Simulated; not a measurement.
Relaxation of C$_{3}$H$_{4}$ClNO (10 atoms, charge 0, multiplicity 1), to a largest force component of 0.02 eV/Å in at most 50 steps.

Level of theory: RHF/def2-SVP.

```xyz
10
Properties=species:S:1:pos:R:3:forces:R:3
Cl -2.437 -0.571 1.768 -0.40 -0.04 1.16
C -1.136 -0.273 0.760 -3.18 0.27 -5.22
N -1.289 -0.212 -0.540 4.30 -0.22 5.95
C 0.199 -0.053 -0.997 -2.63 -0.47 -0.37
C 0.922 0.284 0.223 4.78 3.35 -1.88
O 0.097 -0.102 1.318 0.43 -1.81 1.39
H 0.235 0.713 -1.758 -0.04 0.19 -0.31
H 0.505 -0.994 -1.432 -0.27 -0.59 -0.66
H 0.648 0.164 2.096 -2.58 -0.16 -0.41
H 1.885 -0.228 0.299 -0.42 -0.51 0.35
```

Task: Where does it end, and by what steps?

Result: It converged. After 20 steps the energy has fallen by 2.921 eV; H9 moved furthest, 1.59 Å. Parted: C5–O6.

```tsv
step	energy less start (eV)	largest force component (eV/Å)	accepted
0	0.0000	5.953	yes
1	-1.3460	2.782	yes
2	-1.9935	2.053	yes
3	-2.2348	1.309	yes
4	-2.4104	1.018	yes
5	-2.5205	1.368	yes
6	-2.6147	0.382	yes
7	-2.6681	0.625	yes
8	-2.7161	0.906	yes
9	-2.8024	0.657	yes
10	-2.8588	0.647	yes
11	-2.8873	0.459	yes
12	-2.8894	0.631	yes
13	-2.9145	0.251	yes
14	-2.9168	0.172	yes
15	-2.9157	0.419	no
16	-2.9193	0.055	yes
17	-2.9201	0.045	yes
18	-2.9206	0.098	yes
19	-2.9208	0.030	yes
20	-2.9209	0.019	yes
```

```xyz
10
Properties=species:S:1:pos:R:3
Cl -2.623 0.065 1.752
C -1.102 -0.180 0.938
N -0.953 0.136 -0.240
C 0.336 -0.064 -0.861
C 1.424 0.832 -0.436
O -0.180 -0.743 1.710
H 0.240 0.154 -1.936
H 0.649 -1.115 -0.811
H -0.472 -0.841 2.604
H 2.312 0.483 -0.984
```

Whether the end is a true minimum wasn't checked by a vibrational analysis.

Run time: 40 s on 2 threads of Arm Neoverse V1 (shared host), peak memory 0.23 GiB.
